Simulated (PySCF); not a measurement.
Homolysis of single bonds, series C F-H. Isolated molecules, 0 K electronic values unless said otherwise. Strings in code marks are SMILES.

The dipole moment from two functionals at the same geometries (B3LYP-D3(BJ)/def2-TZVP), both in PySCF: PBE-D3(BJ)/def2-TZVP and B3LYP-D3(BJ)/def2-TZVP. B3LYP has the VWN-RPA correlation part, as in Gaussian. 

```tsv
species	PBE-D3(BJ)/def2-TZVP (D)	B3LYP-D3(BJ)/def2-TZVP (D)
whole molecule (`FC(F)(F)F`)	0.00	0.00
radical fragment (`F[C](F)F`)	0.12	0.26
radical fragment (`[F]`)	0.00	0.00
whole molecule (`FC(F)F`)	1.47	1.60
radical fragment (`F[CH]F`)	1.23	1.37
whole molecule (`C(F)F`)	1.77	1.93
radical fragment (`[CH2]F`)	1.19	1.34
whole molecule (`FC`)	1.74	1.87
radical fragment (`[CH3]`)	0.00	0.00
whole molecule (`C`)	0.00	0.00
```

Over these rows, drawn at random from the members with no instability flagged (it was tested for open shells, ions and some series alone), PBE minus B3LYP-D3(BJ): mean -0.08 D, from -0.16 D to 0.00 D.
